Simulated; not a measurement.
Input (RI-MP2/def2-TZVPPD):
A basis named .json is the Basis Set Exchange file of that set.

Input:
```yaml
crystal:
  periodic: [false, false, false]
  atoms:
    - {symbol: C, position_ang: [0.00340141, -0.00638779, -1.24205632]}
    - {symbol: Si, position_ang: [-0.00173623, 0.00326060, 0.63399891]}
    - {symbol: H, position_ang: [0.01183572, -1.02821844, -1.62563804]}
    - {symbol: H, position_ang: [-0.88242631, 0.49513333, -1.63592148]}
    - {symbol: H, position_ang: [0.88398944, 0.50792232, -1.63114986]}
    - {symbol: H, position_ang: [-0.01319887, 1.39426270, 1.14918674]}
    - {symbol: H, position_ang: [-1.20047879, -0.69691575, 1.15669009]}
    - {symbol: H, position_ang: [1.20417751, -0.67950585, 1.16318579]}
basis:
  gaussian:
    orbitals: def2-TZVPPD.json
    fitting: {mean_field: def2-universal-jkfit, correlation: def2-TZVPPD-RIFIT.json}
magnetization: {spin_polarized: true, initial_magnetization: 2}
correlation: {method: mp2, electrons: outside_noble_gas}
```

Output:

```
Functional definition: HF
integrals: 0.12 GiB planned
311 factors; integrals over basis functions are off by at most 1.1e0 eV
465 factors; integrals over basis functions are off by at most 7.0e-1 eV
mean field: 0.40 GiB planned
mean field evaluation 1: about -8975.9924 eV, gradient 2.1e1 eV
mean field evaluation 2: about -8978.4396 eV, gradient 1.2e1 eV
mean field evaluation 4: about -8979.7829 eV, gradient 1.9e0 eV
mean field evaluation 8: about -8980.1500 eV, gradient 4.0e-1 eV
mean field evaluation 16: about -8980.6937 eV, gradient 4.5e-2 eV
mean field evaluation 32: about -8979.3500 eV, gradient 4.8e0 eV
mean field evaluation 64: about -8980.5743 eV, gradient 1.8e0 eV
mean field evaluation 96: about -8978.6695 eV, gradient 6.0e0 eV
mean field evaluation 128: about -8980.1771 eV, gradient 2.2e-2 eV
mean field -8980.69381293 eV, -330.0344102921 hartree, gradient 2.9e-6 eV, S^2 2.010239; 12 other end points of the search recorded, 0 dependent functions left out
6 core orbitals not correlated
reference -8980.69381293 eV, -330.0344102921 hartree; 8, 6 occupied and 173, 175 virtual orbitals, 465 factors
second order -8.21209641 eV of doubles, -0.00000000 eV of singles
Total energy: -8988.90590933 eV, -330.3361992687 hartree
```

This state (charge 0, triplet) is run at the relaxed geometry of the species with charge 0 and multiplicity 1, and is a spin state other than that species' own.
